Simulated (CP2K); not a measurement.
**LiH (SMILES [LiH]) at wB97X/cc-pVTZ**

What is the energy change on altering one bond length of LiH at wB97X/cc-pVTZ? 

The calculation is run with CP2K 2026.2.

1 further run of the same task is left out (set aside as unsound or not needed).

## (1) The structure to begin with

LiH has 2 atoms, charge 0, and is taken as a singlet. As SMILES, `[LiH]`. The bond length is the measured one.

Bond lengths: Li1–H2 1.596 Å.

## (2) A single-point energy at wB97X/cc-pVTZ

File mol.inp:

```
&GLOBAL
  PROJECT mol
  RUN_TYPE ENERGY
  PRINT_LEVEL MEDIUM
&END GLOBAL

&FORCE_EVAL
  METHOD QUICKSTEP
  &DFT
    BASIS_SET_FILE_NAME ./cc_pvtz.basis
    POTENTIAL_FILE_NAME POTENTIAL
    &QS
      METHOD GAPW
      EPS_DEFAULT 1.0E-10
    &END QS
    &MGRID
      CUTOFF 280
      REL_CUTOFF 50
      NGRIDS 4
    &END MGRID
    &POISSON
      PERIODIC NONE
      POISSON_SOLVER MULTIPOLE
    &END POISSON
    &SCF
      SCF_GUESS ATOMIC
      EPS_SCF 1.0E-07
      MAX_SCF 150
      ADDED_MOS 3
      &DIAGONALIZATION
        ALGORITHM STANDARD
      &END DIAGONALIZATION
      &MIXING
        METHOD DIRECT_P_MIXING
        ALPHA 0.4
      &END MIXING
    &END SCF
    &XC
      &XC_FUNCTIONAL
        &HYB_GGA_XC_WB97X
        &END HYB_GGA_XC_WB97X
      &END XC_FUNCTIONAL
      &HF
        FRACTION 1.0
        &SCREENING
          EPS_SCHWARZ 1.0E-10
        &END SCREENING
        &INTERACTION_POTENTIAL
          POTENTIAL_TYPE MIX_CL
          SCALE_COULOMB 0.157706
          SCALE_LONGRANGE 0.842294
          OMEGA 0.3
        &END INTERACTION_POTENTIAL
        &MEMORY
          MAX_MEMORY 1050
        &END MEMORY
      &END HF
    &END XC
    &PRINT
      &MOMENTS
        PERIODIC F
        REFERENCE COM
        MAX_MOMENT 1
      &END MOMENTS
      &MO ON
        ENERGIES T
        OCCUPATION_NUMBERS T
        NDIGITS 6
        &EACH
          QS_SCF 0
        &END EACH
        ADD_LAST NUMERIC
      &END MO
      &LOWDIN ON
      &END LOWDIN
      &HIRSHFELD OFF
      &END HIRSHFELD
      &MO_MOLDEN ON
        NDIGITS 8
      &END MO_MOLDEN
    &END PRINT
  &END DFT
  &SUBSYS
    &CELL
      ABC 9.4 9.4 11
      PERIODIC NONE
    &END CELL
    &COORD
      Li     0.000000     0.000000     0.000000
      H      0.000000     0.000000     1.595700
    &END COORD
    &TOPOLOGY
      &CENTER_COORDINATES
      &END CENTER_COORDINATES
    &END TOPOLOGY
    &KIND Li
      BASIS_SET cc-pVTZ
      POTENTIAL ALL
      LEBEDEV_GRID 194
      RADIAL_GRID 100
    &END KIND
    &KIND H
      BASIS_SET cc-pVTZ
      POTENTIAL ALL
      LEBEDEV_GRID 194
      RADIAL_GRID 100
    &END KIND
  &END SUBSYS
&END FORCE_EVAL
```

Command:

```console
$ OMP_NUM_THREADS=1 cp2k.psmp mol.inp > mol.out
```

Log:

```text
CP2K| version string:                                       CP2K version 2026.2
[...]
 GLOBAL| Method name                                                        CP2K
[...]
 GLOBAL| Run type                                                         ENERGY
[...]
 DFT| Spin restricted Kohn-Sham (RKS) calculation                            RKS
 DFT| Multiplicity                                                             1
[...]
 DFT| Charge                                                                   0
[...]
 FUNCTIONAL| HYB_GGA_XC_WB97X:
[...]
 QS| Method:                                                                GAPW
[...]
 QS| Density cutoff [a.u.]:                                                140.0
[...]
 QS| Relative density cutoff [a.u.]:                                        25.0
[...]
                             - Atoms:                                          2
[...]
                             - Spherical basis functions:                     44
[...]
 Number of electrons:                                                          4
[...]
     1 P_Mix/Diag. 0.40E+00    1.8     0.77851541        -7.8916805278 -7.89E+00
[...]
    21 DIIS/Diag.  0.28E-07    0.9     0.00000004        -8.0748889110 -2.66E-14
  *** SCF run converged in    21 steps ***
[...]
  Overlap energy of the core charge distribution:               0.00000000001547
  Self energy of the core charge distribution:                 -7.75760677378165
  Core Hamiltonian energy:                                      0.74013893395840
  Hartree energy:                                               3.16756001552408
  Exchange-correlation energy:                                 -0.78171603442024
  Hartree-Fock Exchange energy:                                -0.84162299781306
[...]
                     Mulliken Population Analysis
 #  Atom  Element  Kind  Atomic population                           Net charge
       1     Li       1          2.823668                              0.176332
       2     H        2          1.176332                             -0.176332
 # Total charge                              4.000000                  0.000000
[...]
  Dipole moment [Debye]
    X=  0.1773594E-10 Y=  0.1773476E-10 Z= -0.5923274E+01  Total=      5.9232740
 ENERGY| Total FORCE_EVAL ( QS ) energy [hartree]             -8.074888910984813
[...]
```

It took 21 s on 1 thread of Intel Xeon 6975P-C (Granite Rapids), shared host; peak memory 0.62 GiB.

## (3) The distorted shape at the same level

File molecule.inp:

```
&GLOBAL
  PROJECT molecule
  RUN_TYPE ENERGY
  PRINT_LEVEL MEDIUM
&END GLOBAL

&FORCE_EVAL
  METHOD QUICKSTEP
  &DFT
    BASIS_SET_FILE_NAME ./cc_pvtz.basis
    POTENTIAL_FILE_NAME POTENTIAL
    CHARGE 0
    MULTIPLICITY 1
    # Quickstep
    &QS
      METHOD GAPW
      EPS_DEFAULT 1.0E-10
    &END QS
    # plane-wave cutoff in Ry
    &MGRID
      CUTOFF 280
      REL_CUTOFF 50
      NGRIDS 4
    &END MGRID
    &POISSON
      PERIODIC NONE
      POISSON_SOLVER MULTIPOLE
    &END POISSON
    &SCF
      SCF_GUESS ATOMIC
      EPS_SCF 1.0E-07
      MAX_SCF 150
      ADDED_MOS 5
      &DIAGONALIZATION
        ALGORITHM STANDARD
      &END DIAGONALIZATION
      &MIXING
        METHOD DIRECT_P_MIXING
        ALPHA 0.4
      &END MIXING
    &END SCF
    &XC
      &XC_FUNCTIONAL
        &HYB_GGA_XC_WB97X
        &END HYB_GGA_XC_WB97X
      &END XC_FUNCTIONAL
      # exact exchange
      &HF
        FRACTION 1.0
        &SCREENING
          EPS_SCHWARZ 1.0E-10
          SCREEN_ON_INITIAL_P F
        &END SCREENING
        &INTERACTION_POTENTIAL
          POTENTIAL_TYPE MIX_CL
          SCALE_COULOMB 0.157706
          SCALE_LONGRANGE 0.842294
          OMEGA 0.3
        &END INTERACTION_POTENTIAL
        &MEMORY
          MAX_MEMORY 1050
        &END MEMORY
      &END HF
    &END XC
    # extra output
    &PRINT
      &MOMENTS
        PERIODIC F
        REFERENCE COM
        MAX_MOMENT 1
      &END MOMENTS
      &MO ON
        ENERGIES T
        OCCUPATION_NUMBERS T
        NDIGITS 6
        &EACH
          QS_SCF 0
        &END EACH
        ADD_LAST NUMERIC
      &END MO
      &LOWDIN ON
      &END LOWDIN
      &HIRSHFELD OFF
      &END HIRSHFELD
    &END PRINT
  &END DFT
  # structure
  &SUBSYS
    # box in angstrom
    &CELL
      ABC [angstrom] 9.4 9.4 12.3
      PERIODIC NONE
    &END CELL
    &COORD
      UNIT bohr
      Li     0.0000000     0.0000000    -2.4124244
      H      0.0000000     0.0000000     3.0154360
    &END COORD
    &TOPOLOGY
      &CENTER_COORDINATES
      &END CENTER_COORDINATES
    &END TOPOLOGY
    &KIND Li
      BASIS_SET cc-pVTZ
      POTENTIAL ALL
      LEBEDEV_GRID 194
      RADIAL_GRID 100
    &END KIND
    &KIND H
      BASIS_SET cc-pVTZ
      POTENTIAL ALL
      LEBEDEV_GRID 194
      RADIAL_GRID 100
    &END KIND
  &END SUBSYS
&END FORCE_EVAL
```

Command:

```console
$ OMP_NUM_THREADS=1 cp2k.psmp molecule.inp > molecule.out
```

Log:

```text
CP2K| version string:                                       CP2K version 2026.2
[...]
 GLOBAL| Method name                                                        CP2K
[...]
 GLOBAL| Run type                                                         ENERGY
[...]
 DFT| Spin restricted Kohn-Sham (RKS) calculation                            RKS
 DFT| Multiplicity                                                             1
[...]
 DFT| Charge                                                                   0
[...]
 FUNCTIONAL| HYB_GGA_XC_WB97X:
[...]
 QS| Method:                                                                GAPW
[...]
 QS| Density cutoff [a.u.]:                                                140.0
[...]
 QS| Relative density cutoff [a.u.]:                                        25.0
[...]
                             - Atoms:                                          2
[...]
                             - Spherical basis functions:                     44
[...]
 Number of electrons:                                                          4
[...]
     1 P_Mix/Diag. 0.40E+00    1.8     0.65399306        -7.8401972772 -7.84E+00
[...]
    21 DIIS/Diag.  0.39E-07    1.0     0.00000003        -8.0144420504  3.73E-14
  *** SCF run converged in    21 steps ***
[...]
  Overlap energy of the core charge distribution:               0.00000000000000
  Self energy of the core charge distribution:                 -7.75760677378165
  Core Hamiltonian energy:                                      0.58820699318440
  Hartree energy:                                               3.30172215023026
  Exchange-correlation energy:                                 -0.73130302157501
  Hartree-Fock Exchange energy:                                -0.80798476623600
[...]
                     Mulliken Population Analysis
 #  Atom  Element  Kind  Atomic population                           Net charge
       1     Li       1          2.627809                              0.372191
       2     H        2          1.372191                             -0.372191
 # Total charge                              4.000000                 -0.000000
[...]
  Dipole moment [Debye]
    X=  0.6407414E-10 Y=  0.6407253E-10 Z= -0.9371277E+01  Total=      9.3712769
 ENERGY| Total FORCE_EVAL ( QS ) energy [hartree]             -8.014442050377165
[...]
```

It took 24 s on 1 thread of Intel Xeon 6975P-C (Granite Rapids), shared host; peak memory 0.64 GiB.

## (4) Summary of results

Level: wB97X/cc-pVTZ.

| quantity | value |
| --- | --- |
| first shape: total energy | -8.07489 Eh |
| first shape: dipole moment | 5.92 D |
| first shape: HOMO energy | -7.80 eV |
| first shape: LUMO energy | 0.30 eV |
| first shape: HOMO–LUMO gap | 8.10 eV |
| distorted shape: total energy | -8.01444 Eh |
| distorted shape: dipole moment | 9.37 D |
| distorted shape: HOMO energy | -6.46 eV |
| distorted shape: LUMO energy | -0.72 eV |
| distorted shape: HOMO–LUMO gap | 5.75 eV |
| energy change with the Li1–H2 bond stretched from 1.596 to 2.872 Å | 1.645 eV |

With the Li1–H2 bond stretched from 1.596 to 2.872 Å the energy rises by 1.64 eV (159 kJ/mol). The first shape isn't relaxed at this level, so the change isn't measured from a minimum.
